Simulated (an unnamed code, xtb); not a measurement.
# Relative energy of two structures of BH5OSi

We compare X, a singlet given by its coordinates, with Y, `OB[SiH3]`, a singlet. Both are isolated molecules in the gas phase, relaxed with B3LYP-D4/def2-TZVP; the shapes shown needn't be the lowest conformers.

X (Å):

| atom | x (Å) | y (Å) | z (Å) |
| --- | --- | --- | --- |
| B | -0.0279 | 1.3509 | -0.4844 |
| O | 0.7476 | -0.9988 | 1.4748 |
| Si | 1.0068 | 0.4878 | 0.8361 |
| H | 0.3711 | 2.4261 | -0.8112 |
| H | -0.5359 | 1.4855 | 0.7119 |
| H | -0.7637 | 0.7025 | -1.1613 |
| H | 1.7400 | 1.1918 | 1.9121 |
| H | 0.2817 | -1.6398 | 0.9276 |

Close contacts (Å): B1–Si3 1.89, O2–Si3 1.64, B1–H4 1.19, B1–H5 1.31, B1–H6 1.19, O2–H8 0.96, Si3–H5 1.84, Si3–H7 1.48.

Y (Å):

```xyz
8

B    -0.0339   -0.3168   -1.2577
O    -0.9030   -1.2086   -1.7898
Si    0.0350   -0.0781    0.7547
H     1.4083   -0.3687    1.2469
H    -0.2595    1.3381    1.1014
H    -0.9185   -0.9473    1.4879
H     0.6786    0.3144   -1.9914
H    -0.8755   -1.2638   -2.7525
```

**Question.** Estimate E(Y) − E(X) at the level CCSD(T)/def2-TZVP.

**Answer.** Calculated at CCSD(T)/def2-TZVP: E(Y) − E(X) = −13.5 kcal/mol, so structure Y lies lower.

How the difference moves with the method:

```json
{"level": "B3LYP-D4/def2-TZVP", "geometry": "B3LYP-D4/def2-TZVP", "E(Y) − E(X) (kcal/mol)": "−13.3", "departure from the last row (kcal/mol)": "+0.2", "job, with rough time for the two": "optimisation, 42 s"}
{"level": "HF/def2-TZVP", "geometry": "B3LYP-D4/def2-TZVP", "E(Y) − E(X) (kcal/mol)": "−23.9", "departure from the last row (kcal/mol)": "−10.4", "job, with rough time for the two": "part of the CCSD(T) run"}
{"level": "MP2/def2-TZVP", "geometry": "B3LYP-D4/def2-TZVP", "E(Y) − E(X) (kcal/mol)": "−11.8", "departure from the last row (kcal/mol)": "+1.7", "job, with rough time for the two": "part of the CCSD(T) run"}
{"level": "CCSD(T)/def2-TZVP", "geometry": "B3LYP-D4/def2-TZVP", "E(Y) − E(X) (kcal/mol)": "−13.5", "departure from the last row (kcal/mol)": "", "job, with rough time for the two": "single point, 16 s"}
```

The levels shown agree on the order. The largest departure from CCSD(T)/def2-TZVP is that of HF/def2-TZVP, 10.4 kcal/mol. Levels run at GFN2-xTB geometries aren't shown.

With harmonic frequencies from B3LYP-D4/def2-TZVP (ideal gas, rigid rotor, one conformer each, 298.15 K, 1 atm): on the last row, ΔE + ΔZPE = −13.4, ΔH = −13.3, ΔG = −14.0 kcal/mol.

The correlated steps freeze 7 core orbitals. Mirror images aren't counted in ΔG. Programs: unnamed code; the last row on 2 threads of Arm Neoverse V2 on a shared host.
